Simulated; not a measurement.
CH₂ClNO (`N=C(O)Cl`), relaxed with RKS PBE0-D4/def2-TZVP in the Gaussian-basis code of the program from a PBE-D4/def2-SVP geometry. The force threshold is 0.005 eV/Å; the program also tests the step.

Charge 0, multiplicity 1.

Start:

```xyz
6

N    -0.675    0.852    0.172
C     0.010   -0.186   -0.068
O     1.324   -0.288    0.180
Cl   -0.573   -1.704   -0.763
H    -1.663    0.750   -0.087
H     1.578    0.578    0.567
```

```csv
step,energy (eV),largest force (eV/Å),largest move (Å)
1,-17122.1954,0.940,0.000
2,-17122.2266,0.308,0.020
3,-17122.2312,0.125,0.013
4,-17122.2312,0.120,0.000
5 (rejected),-17122.2309,0.115,0.012
6,-17122.2316,0.005,0.004
7,-17122.2316,0.004,0.001
```

End:

```xyz
6

N    -0.671    0.837    0.165
C     0.007   -0.187   -0.068
O     1.309   -0.282    0.183
Cl   -0.570   -1.675   -0.753
H    -1.646    0.736   -0.087
H     1.572    0.570    0.560
```

Hardware: 2 threads of a server CPU on a shared host. Wall time 14 s, peak host memory 0.26 GiB.

Hardware used for the timed runs behind this: 2 threads of Arm Neoverse V1. The machines were shared with other jobs. The program was a development build.
